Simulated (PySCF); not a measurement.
A species of formula C5H7Cl has this rotational fingerprint, computed with CAM-B3LYP/def2-SVPD in PySCF (dipole) on a GFN2-xTB geometry, gas phase:

* Rotational constants: A = 20033, B = 842.4, C = 821.0 MHz
* Dipole components: |μa| = 2.45 D, |μb| = 0.41 D, |μc| = 0.00 D
* Inertial defect: -9.54 u·Å²
* κ: -1.00

Problem. Which structure is it? (One computed conformer of each.)
A. `[CH3:1]/[CH:2]=[CH:3]/[CH:4]=[CH:5]\[Cl:6]` with C2–C3–C4–C5 180°
B. `[Cl:1][CH2:2][CH:3]=[C:4]1[CH2:5][CH2:6]1` with Cl1–C2–C3–C4 -109°
C. `[CH3:1][C:2]#[C:3][CH2:4][CH2:5][Cl:6]` with C3–C4–C5–Cl6 180°

Solution. C. It is CC#CCCCl. The candidates at the same level (rigid rotor, commonest isotopes):

| SMILES | A (MHz) | B (MHz) | C (MHz) | μa (D) | μb (D) | μc (D) | Δ (u·Å²) | point group | rotor |
| --- | --- | --- | --- | --- | --- | --- | --- | --- | --- |
| C/C=C/C=C\Cl | 8108 | 1161 | 1022 | 1.65 | 1.04 | 0.00 | -3.11 | Cs | near-prolate asymmetric top |
| ClCC=C1CC1 | 8680 | 1222 | 1199 | 2.25 | 0.35 | 1.08 | -50.45 | C1 | near-prolate asymmetric top |
| CC#CCCCl | 20033 | 842.4 | 821.0 | 2.45 | 0.41 | 0.00 | -9.54 | – | – |

`ClCC=C1CC1` has A 57 % too low; `C/C=C/C=C\Cl` has A 60 % too low. No structure here is proved a minimum.

Timing: 3 timed runs behind this (TDDFT CAM-B3LYP/def2-SVPD; inputs of 13 atoms) needed 20 to 51 s of wall time each, on one thread of Arm Neoverse V1 (where recorded). Some hosts were shared with other jobs, which can slow a run.
